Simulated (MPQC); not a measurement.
# C2H2F2 (vinylidene fluoride): KMLYP/3-21++G (Cartesian functions)

What is the energy difference between two shapes of C2H2F2 (vinylidene fluoride) at KMLYP/3-21++G (Cartesian functions)? 

The calculation is run with MPQC 2.3.1.

**1. The molecule**

C2H2F2 has 6 atoms, charge 0, and is taken as a singlet. SMILES: `C=C(F)F`. Geometry: relaxed at PBE0-D4/def2-TZVP.

Bond lengths: C1–C2 1.315 Å, C2–F3 1.313 Å, C2–F4 1.313 Å, C1–H5 1.079 Å, C1–H6 1.079 Å. Angles: C1–C2–F3 125.2°, C1–C2–F4 125.2°, F3–C2–F4 109.6°, C2–C1–H5 119.7°, C2–C1–H6 119.7°, H5–C1–H6 120.6°.

**2. Energy and gradient at KMLYP/3-21++G (Cartesian functions)**

File job.in:

```
% C2H2F2
gradient: yes
checkpoint: no
method: KS (xc = KMLYP grid = coarse)
symmetry: c1
memory: 1000000000
charge: 0
basis: 3-21++G
molecule:
  C       -0.115900       0.471000      -0.544400
  C        0.105000      -0.394600       0.420100
  F       -0.454900      -0.363600       1.607600
  F        0.919200      -1.422100       0.343000
  H        0.394200       0.360600      -1.488400
  H       -0.805600       1.284800      -0.384200
```

Run with:

```
$ mpqc job.in > job.out
```

What it wrote, shortened:

```text
MPQC: Massively Parallel Quantum Chemistry
[...]
      CLSCF::init: total charge = 0
[...]
      nbasis = 22
[...]
      iter     2 energy = -271.9441925283 delta = 9.61618e-02
[...]
  Integrated electron density error = -0.000028011864
[... 2 lines left out ...]
[...]
  Integrated electron density error = -0.000013857669
[... 2 lines left out ...]
[...]
  Integrated electron density error = -0.000013792601
[... 1 line left out ...]
  Integrated electron density error = -0.000013792725
  iter    12 energy = -275.1056494742 delta = 1.68626e-07
  Integrated electron density error = -0.000013792690
[... 5 lines left out ...]
  total scf energy = -275.1056494742
[...]
  Integrated electron density error = -0.000013796522
[... 9 lines left out ...]
  Gradient of the MolecularEnergy:
[... 43 lines left out ...]
    Electronic basis:
      GaussianBasisSet:
        nbasis = 58
        nshell = 22
        nprim  = 36
        name = "3-21++G"
    Natural Population Analysis:
       n   atom    charge     ne(S)     ne(P)
        1    C   -0.625948  3.075507  3.550442
        2    C    0.791796  2.787072  2.421132
        3    F   -0.348069  3.838400  5.509669
[...]
```

Wall time 6.6 s (1 thread of Intel Xeon Platinum 8259CL at 2.50GHz (Skylake/Cascade Lake), shared host); peak memory 0.12 GiB.

**3. The distorted shape, same level**

File mol.in:

```
% C2H2F2
symmetry: c1
molecule:
  C       -0.277642       0.442667      -0.579222
  C        0.155157      -0.398843       0.359759
  F       -0.581673      -0.414660       1.653068
  F        0.925208      -1.261220       0.397534
  H        0.444658       0.531237      -1.485601
  H       -0.907623       1.262877      -0.340202
checkpoint: no
gradient: yes
memory: 1000000000
basis: 3-21++G
method: KS (xc = KMLYP grid = coarse)
multiplicity: 1
charge: 0
```

Run with:

```
$ mpqc mol.in > mol.out
```

What it wrote, shortened:

```text
MPQC: Massively Parallel Quantum Chemistry
[...]
      CLSCF::init: total charge = 0
[...]
      nbasis = 22
[...]
      iter     1 energy = -271.0497881863 delta = 4.41720e-01
[...]
  Integrated electron density error = 0.002585024634
[... 2 lines left out ...]
[...]
  Integrated electron density error = 0.000023156977
[... 2 lines left out ...]
[...]
  Integrated electron density error = 0.000021063229
[... 1 line left out ...]
  Integrated electron density error = 0.000021063242
  iter    14 energy = -275.0475756538 delta = 1.41351e-08
  Integrated electron density error = 0.000021063258
[... 5 lines left out ...]
  total scf energy = -275.0475756538
[...]
  Integrated electron density error = 0.000021059537
[... 9 lines left out ...]
  Gradient of the MolecularEnergy:
[... 43 lines left out ...]
    Electronic basis:
      GaussianBasisSet:
        nbasis = 58
        nshell = 22
        nprim  = 36
        name = "3-21++G"
    Natural Population Analysis:
       n   atom    charge     ne(S)     ne(P)
        1    C   -0.649089  3.105850  3.543239
        2    C    0.809570  2.792523  2.397907
        3    F   -0.414427  3.901462  5.512965
[...]
```

Wall time 7.5 s (1 thread of Intel Xeon Platinum 8259CL at 2.50GHz (Skylake/Cascade Lake), shared host); peak memory 0.13 GiB.

**4. Results**

At KMLYP/3-21++G (Cartesian functions):

| quantity | value |
| --- | --- |
| first shape: total energy | -275.10565 Eh |
| first shape: HOMO energy | -10.19 eV |
| first shape: LUMO energy | 0.31 eV |
| first shape: HOMO–LUMO gap | 10.50 eV |
| first shape: largest force on an atom | 3.065 eV/Å |
| distorted shape: total energy | -275.04758 Eh |
| distorted shape: HOMO energy | -10.13 eV |
| distorted shape: LUMO energy | 0.19 eV |
| distorted shape: HOMO–LUMO gap | 10.32 eV |
| distorted shape: largest force on an atom | 16.043 eV/Å |
| energy change with the atoms displaced | 1.580 eV |

What this shows: With the atoms displaced the energy rises by 1.58 eV (152 kJ/mol). The first shape isn't relaxed at this level, so the change isn't measured from a minimum. The largest force (first shape) is 3.07 eV/Å: the shape isn't a stationary point for this species at this level.
